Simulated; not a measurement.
A run for the program: R-CCSD(T)/aug-cc-pVDZ on CH4O (SMILES CO) with ghost functions, monomers drawn apart or pushed together.

Input:
```yaml
crystal:
  periodic: [false, false, false]
  atoms:
    - {symbol: C, position_ang: [0.38733270, -0.58090090, 0.42494774]}
    - {symbol: O, position_ang: [0.26263912, 0.75478116, 0.90939438]}
    - {symbol: H, position_ang: [-0.26976574, -0.76405044, -0.43107691]}
    - {symbol: H, position_ang: [0.09220578, -1.23806904, 1.24027692]}
    - {symbol: H, position_ang: [1.41819412, -0.81699190, 0.14291592]}
    - {symbol: H, position_ang: [0.53956317, 1.36427123, 0.21838249]}
basis:
  gaussian:
    orbitals: aug-cc-pVDZ
    ghost_atoms:
      - {symbol: F, position_ang: [0.10041766, -1.23475670, 5.68615822]}
      - {symbol: C, position_ang: [0.36126387, 0.08371207, 5.94840733]}
      - {symbol: F, position_ang: [1.50204647, 0.14955198, 6.69570179]}
      - {symbol: H, position_ang: [-0.46367979, 0.48246854, 6.54114399]}
      - {symbol: H, position_ang: [0.51946780, 0.59789969, 5.00169781]}
magnetization: {spin_polarized: false}
correlation: {method: ccsd_t, electrons: outside_noble_gas}
scf: {lower_state_search: off}
```

The head of its log:

```
WARN dft: RAYON_NUM_THREADS=2 ignored (pool sized by the plan → 2); use --threads N
Functional definition: HF
these checks for a lower state are left out or cut short: stability, starts, cluster_reference, orbital_swaps, neighbouring_geometries, increment
integrals: 0.48 GiB planned
1339 factors; integrals over basis functions are off by at most 8.3e-4 eV
mean field: 0.37 GiB planned
mean field evaluation 1: about -3129.0677 eV, gradient 3.0e1 eV
mean field evaluation 2: about -3129.0678 eV, gradient 3.0e1 eV
mean field evaluation 4: about -3130.9607 eV, gradient 2.7e0 eV
mean field evaluation 8: about -3130.9819 eV, gradient 1.0e-4 eV
mean field -3130.98191746 eV, -115.0614632111 hartree, gradient 1.0e-6 eV, S^2 0.000000; 0 other end points of the search recorded, 0 dependent functions left out
2 core orbitals not correlated
reference -3130.98191746 eV, -115.0614632111 hartree; 7, 7 occupied and 160, 160 virtual orbitals, 1339 factors
```

Task: What total energy does the run end on?

Result: -115.4556 hartree (reference determinant -115.0615, T1 diagnostic 0.011).
